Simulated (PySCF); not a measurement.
**quartet CH4N: levels of theory compared**

Aim: a comparison of 6 runs (U-r2SCAN/def2-TZVP, U-revPBE/def2-TZVP, U-wB97M-V/def2-TZVP, UM06-2X/def2-TZVP, USCS-MP2/def2-TZVP, UCCSD(T)/def2-TZVP) of quartet CH4N. The job is set up through a Python script.

The calculation is run with PySCF 2.14.0.

3 further runs of the same task are left out: 3 set aside as unsound or not needed. Runs told in other sessions of the task aren't counted.

## Step 1: Starting point

The species is CH4N (6 atoms), meant as a quartet with charge 0. As SMILES of the parent species, `C[NH]`. The shape is that of a PBE0-D4/def2-TZVP optimisation. That shape belongs to the parent species and isn't relaxed for this state.

Bond lengths: C1–N2 1.430 Å, C1–H3 1.101 Å, C1–H4 1.091 Å, C1–H5 1.101 Å, N2–H6 1.025 Å. Angles: C1–N2–H6 106.9°, N2–C1–H3 111.4°, N2–C1–H4 110.8°, N2–C1–H5 111.7°, H3–C1–H4 108.5°, H3–C1–H5 105.6°, H4–C1–H5 108.6°.

## Step 2: A single-point energy at U-r2SCAN/def2-TZVP (run 1)

input.py

```python
from pyscf import gto, dft

mol = gto.M(
    atom='''
C   -0.068100  -0.273300  -0.237300
N   -0.284200   0.423100   0.992400
H   -0.267300   0.373500  -1.106000
H   -0.712900  -1.151300  -0.303700
H    0.978900  -0.597100  -0.342200
H    0.353600   1.225100   0.996700
''',
    basis='def2-tzvp',
    verbose=3,
    max_memory=1860,
    charge=0,
    spin=3,
)

calc0 = dft.UKS(mol)
calc0.xc = 'r2scan'
calc0.conv_tol = 1e-10
calc0.grids.level = 5
calc0.kernel()
if not calc0.converged:
    calc0 = calc0.newton().run(calc0.mo_coeff, calc0.mo_occ)

etot = calc0.e_tot
print(f'total energy: {etot:.8f} hartree')
```

Run with:

```sh
$ OMP_NUM_THREADS=1 python input.py
```

Standard output:

```text
WARN: HOMO 0.0237683952005128 >= LUMO -0.318679645531148

WARN: HOMO -0.0505712480681169 >= LUMO -0.317924191118593

WARN: HOMO -0.0310321027407063 >= LUMO -0.278398821512063

WARN: HOMO -0.0392889728526882 >= LUMO -0.281919751984706

WARN: HOMO -0.0334491029432016 >= LUMO -0.271615805792781

WARN: HOMO -0.0330994770738755 >= LUMO -0.270107041534768

WARN: HOMO -0.0328066520133454 >= LUMO -0.268651693291201

WARN: HOMO -0.0325905506329427 >= LUMO -0.268526351138227

WARN: HOMO -0.0325644826095797 >= LUMO -0.26842362382331

WARN: HOMO -0.0325552353051215 >= LUMO -0.268418582091812

WARN: HOMO -0.032551312665003 >= LUMO -0.268411550870528

WARN: HOMO -0.032549547347557 >= LUMO -0.268410214410007

WARN: HOMO -0.0325494750377544 >= LUMO -0.26840967468085

WARN: HOMO -0.032549252247545 >= LUMO -0.268409339984821

converged SCF energy = -94.9157431397452  <S^2> = 3.7603541  2S+1 = 4.0051737
total energy: -94.91574314 hartree
```

Wall time 18 s (1 thread of AMD EPYC 9R45 (Zen 5), shared host); peak memory 0.48 GiB.

## Step 3: A single-point energy at U-revPBE/def2-TZVP (run 2)

input.py

```python
from pyscf import gto, dft

mol = gto.Mole()
mol.atom = '''
C   -0.068100  -0.273300  -0.237300
N   -0.284200   0.423100   0.992400
H   -0.267300   0.373500  -1.106000
H   -0.712900  -1.151300  -0.303700
H    0.978900  -0.597100  -0.342200
H    0.353600   1.225100   0.996700
'''
mol.verbose = 3
mol.basis = 'def2-tzvp'
mol.max_memory = 1860
mol.spin = 3
mol.build()

mf = dft.UKS(mol, xc='revpbe')
mf.conv_tol = 1e-10
mf.grids.level = 5
mf.kernel()
if not mf.converged:
    mf = mf.newton().run(mf.mo_coeff, mf.mo_occ)

etot = mf.e_tot
print('E(%s) = %.9f' % ('REVPBE', etot))
```

Run with:

```sh
$ OMP_NUM_THREADS=1 python input.py
```

Standard output:

```text
WARN: HOMO 0.00423145360957733 >= LUMO -0.307067766144712

WARN: HOMO -0.0538847830052589 >= LUMO -0.325733107197014

WARN: HOMO -0.029964114173378 >= LUMO -0.291493934570216

WARN: HOMO -0.0355797006514358 >= LUMO -0.299160932371251

WARN: HOMO -0.029636748719053 >= LUMO -0.289649285285744

WARN: HOMO -0.0301334438208904 >= LUMO -0.289470164494389

WARN: HOMO -0.0299094492272225 >= LUMO -0.288987539086715

WARN: HOMO -0.0298628867002932 >= LUMO -0.288912606912042

WARN: HOMO -0.0298610702677529 >= LUMO -0.288910808108483

WARN: HOMO -0.0298596287518009 >= LUMO -0.288911183337081

WARN: HOMO -0.0298606774865178 >= LUMO -0.288909838152382

WARN: HOMO -0.0298595473378604 >= LUMO -0.2889103599767

converged SCF energy = -94.9480922368161  <S^2> = 3.7554148  2S+1 = 4.0027065
E(REVPBE) = -94.948092237
```

Wall time 7.8 s (1 thread of AMD EPYC 9R45 (Zen 5), shared host); peak memory 0.42 GiB.

Runs 3 to 5 aren't shown in full; the table further down has their settings and results.

## Step 4: The energy at UCCSD(T)/def2-TZVP (run 6)

job.py

```python
from pyscf import gto, cc

molecule = gto.M(
    atom='''
C       -0.068100      -0.273300      -0.237300
N       -0.284200       0.423100       0.992400
H       -0.267300       0.373500      -1.106000
H       -0.712900      -1.151300      -0.303700
H        0.978900      -0.597100      -0.342200
H        0.353600       1.225100       0.996700
''',
    max_memory=1860,
    basis='def2-tzvp',
    spin=3,
    charge=0,
    verbose=4,
)

mf = molecule.UHF()
mf.conv_tol = 1e-10
mf.kernel()
if not mf.converged:
    mf = mf.newton().run(mf.mo_coeff, mf.mo_occ)

mycc = cc.CCSD(mf, frozen=2)
mycc.kernel()
e_t = mycc.ccsd_t()
etot = mycc.e_tot + e_t
print('E(%s) = %.9f' % ('CCSD(T)', etot))
```

Run with:

```sh
$ OMP_NUM_THREADS=1 python job.py
```

Standard output:

```text
PySCF version 2.14.0

[... 41 lines left out ...]
WARN: HOMO 0.110217874130115 >= LUMO -0.29712981797713
[... 5 lines left out ...]
WARN: HOMO -0.112215640243953 >= LUMO -0.187380113681023
[... 62 lines left out ...]
converged SCF energy = -94.3943634918326  <S^2> = 3.7677859  2S+1 = 4.0088831
[... 12 lines left out ...]
Init t2, MP2 energy = -0.308235374486303
[... 19 lines left out ...]
UCCSD converged
[... 2 lines left out ...]
E(CCSD(T)) = -94.751933505
```

Run time: 27 s. Hardware: 1 thread of AMD EPYC 9R45 (Zen 5), shared host; peak memory 2.3 GiB.

## Step 5: The series

| run | level | nlc grid | integration grid | energy (Eh) | dipole moment (D) of the reference | HOMO energy (eV) | ⟨S²⟩ | wall time |
| --- | --- | --- | --- | --- | --- | --- | --- | --- |
| 1 | U-r2SCAN/def2-TZVP | – | 5 | -94.915743 | 3.69 | -0.89 | 3.760 | 18 s |
| 2 | U-revPBE/def2-TZVP | – | 5 | -94.948092 | 3.35 | -0.81 | 3.755 | 7.8 s |
| 3 | U-wB97M-V/def2-TZVP | 1 | 5 | -94.904008 | 3.68 | -2.90 | 3.757 | 49 s |
| 4 | UM06-2X/def2-TZVP | – | 5 | -94.906899 | 3.67 | -2.01 | 3.758 | 20 s |
| 5 | USCS-MP2/def2-TZVP | – | – | -94.699626 | 4.98 | -3.17 | 3.768 | 1.7 s |
| 6 | UCCSD(T)/def2-TZVP | – | – | -94.751934 | 4.98 | -3.17 | 3.768 | 27 s |

## Step 6: What came out

| quantity | value |
| --- | --- |
| run 6: total energy | -94.75193 Eh |
| run 6: dipole moment (Hartree–Fock density) | 4.98 D |
| run 6: HOMO energy (Hartree–Fock orbitals) (highest over α and β) | -3.17 eV |
| run 6: LUMO energy (Hartree–Fock orbitals) (lowest over α and β) | -0.64 eV |
| run 6: correlation energy (2 core orbitals frozen) | -357.6 mEh |
| run 6: (T) correction | -12.53 mEh |
| run 6: ⟨S²⟩ of the reference determinant | 3.768 |
| run 6: T1 diagnostic | 0.037 |

**Reading.** Over runs 1, 2, 3, 4 the dipole moment (its size) runs from 3.35 D (U-revPBE/def2-TZVP) to 3.69 D (U-r2SCAN/def2-TZVP). Totals of different functionals can't be ranked against each other. All runs together took 2.1 min, the longest 49 s.
